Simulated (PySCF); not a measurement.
Gas-phase reaction: 4 CHF2 + 2 CH → CH3CHF2 + 2 C2HF3

Computed with PySCF (xtb for GFN2) and rigid-rotor harmonic-oscillator thermochemistry at 1 bar. † marks an energy on the PBE0/def2-TZVP geometry and frequencies; other levels use their own. Open shells (unrestricted): CHF2 (multiplicity 2), CH (multiplicity 2); the rest are closed-shell singlets. GFN2 has no spin-polarisation term. Spin-orbit splitting is ignored; it lowers the true energy and changes the entropy of CH. CHF2: computed as isolated molecules; such fragments, hydroxides, amides, oligomers or adducts are transient or little studied in the gas. Warning, spin contamination: CH (PBE0/def2-QZVP†, r2SCAN/def2-TZVP†, ωB97X-V/def2-TZVP†).

ωB97X-V/def2-TZVP† gives ΔH°(298 K) = -1702 kJ.

### Question
What do GFN2-xTB, r2SCAN/def2-TZVP†, PBE0/def2-QZVP† give?

### Answer
GFN2-xTB: -2102 kJ; r2SCAN/def2-TZVP†: -1670 kJ; PBE0/def2-QZVP†: -1705 kJ. For scale, ΔH°(298 K) is -1702 kJ at this level, -1728 kJ at ωB97M-V/def2-TZVP†, and runs from -2102 to -1633 kJ over the 14 levels computed.
